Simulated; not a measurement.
## Structure relaxation of TaZn2

All numbers below come from DFT PBE, scalar-relativistic, plane waves, PAW. Cutoff 420 eV, Γ-centred k mesh, Gaussian smearing, no spin polarisation in the final step.

TaZn2 was placed on the cadmium chloride structure type (R-3m, No. 166), with Ta in place of Cd, Zn in place of Cl, at a guessed volume.

```
Ta Zn
1.0
     1.63929    0.94645    4.95109
    -1.63929    0.94645    4.95109
     0.00000   -1.89289    4.95109
Ta Zn
1 2
Cartesian
  0.0000 0.0000 0.0000
  0.0000 0.0000 11.1399
  0.0000 0.0000 3.7133
```

Cell and atoms relax at zero pressure; the relaxation can't lower the symmetry of the start. After a coarse first stage the cell is made exact in the group found at 0.06 Å.

The zero of energy is the elements' standard structures at the same level; no fitted shifts are applied.

Q: What does it relax into?

A: It keeps R-3m (No. 166), but not the shape of the type it started on. Conventional cell: a = 2.871 Å, c = 20.527 Å. Ta is coordinated by 6 Zn at 2.87 Å and 6 Ta at 2.87 Å; Zn is coordinated by 9 Zn at 2.72–2.87 Å and 3 Ta at 2.87 Å.

```xyz
3
Lattice="1.4354 0.8287 6.8425 -1.4354 0.8287 6.8425 0.0000 -1.6574 6.8425" Properties=species:S:1:pos:R:3 pbc="T T T"
Ta    0.0000    0.0000    0.0000
Zn    0.0000    0.0000   16.0267
Zn    0.0000    0.0000    4.5007
```

Q: What are its volume, energy, density and gap?

A: The volume per atom is 16.28 Å³ and the density is 10.60 g/cm³. The energy over the elements is 0.07 eV/atom and the gap on the 18×18×18 mesh is 0 eV (a metal).

The final run used a 18×18×18 mesh on its 3-atom cell and 0.10 eV smearing. The k mesh leaves about 4 meV/atom of noise in metals. Spin–orbit coupling is left out. A structure relaxed within its symmetry needn't be a true minimum.

Cost: 3 runs of about 1.9 core-minutes in all, on Intel Xeon 6975P-C (Granite Rapids) (shared hosts).